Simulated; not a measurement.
Which isomer of C2F4 gives these data?

These gas-phase data were calculated for one isomer of C2F4 at B3LYP/6-31G* (harmonic, unscaled wavenumbers; equilibrium rotational constants with average atomic masses):

```
rotational constants            : 5.454, 2.955, 2.932 GHz
all wavenumbers above 1500 cm⁻¹ : none
dipole moment                   : 0.77 D (PBE0/def2-TZVPD)
```

Candidates:

(1) `FC(F)=C(F)F`, a singlet
(2) `F[C]C(F)(F)F`, a singlet

Assign the data to one candidate and say why. Where the bands don't settle it, estimate the moments of inertia from typical bond lengths.

Candidate (2). The rotational constants decide: (1) would give 5.409, 3.225, 2.021 GHz.

The same quantities for all candidates:

```
     rotational constants (GHz)  wavenumbers above 1500 cm⁻¹  dipole (D)  E above the lowest, B3LYP/6-31G* (kcal/mol)
(1)         5.409, 3.225, 2.021                         1926        0.00                                          0.0
(2)         5.454, 2.955, 2.932                         none        0.77                                         40.7
```

Programs: an electronic-structure code.

Time and hardware: 6 timed runs behind this (inputs of 6 atoms) took 27 s to 3.5 min of wall time each (median 39 s), on one thread of AMD EPYC (Zen 3). The hosts were shared, so the times are rough. The program was a development build.
